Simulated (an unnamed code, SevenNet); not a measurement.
## Bulk modulus of CsCl-type TlCl at several levels of theory

No measured value is used here.

```tsv
level (code)	value (GPa)	cell (Å³/atom)
SevenNet-0 (SevenNet)	?	29.57
SevenNet-l3i5 (SevenNet)	20.9	29.47
LDA (unnamed code)	?	25.20
PBE (unnamed code)	?	29.65
PBE+SOC (unnamed code)	22.5	29.45
PBEsol (unnamed code)	30.0	26.77
PBEsol+SOC (unnamed code)	30.6	26.58
HSE06 (unnamed code)	22.8	29.28
PBE0 (unnamed code)	23.5	29.12
```

### Question
Some entries are withheld; supply them.

### Answer

- SevenNet-0 (SevenNet), value (GPa): 23.9
- LDA (unnamed code), value (GPa): 37.6
- PBE (unnamed code), value (GPa): 22.1

Density-functional levels without +SOC have no spin–orbit coupling. Each level is taken at its own relaxed cell. Cutoffs and k meshes differ between the levels. The unnamed code's density-functional and Hartree–Fock values are scalar-relativistic unless marked +SOC, with PAW data made under PBE.

Machine-learned potentials (SevenNet-0, SevenNet-l3i5) are trained on DFT data, which may include these solids.
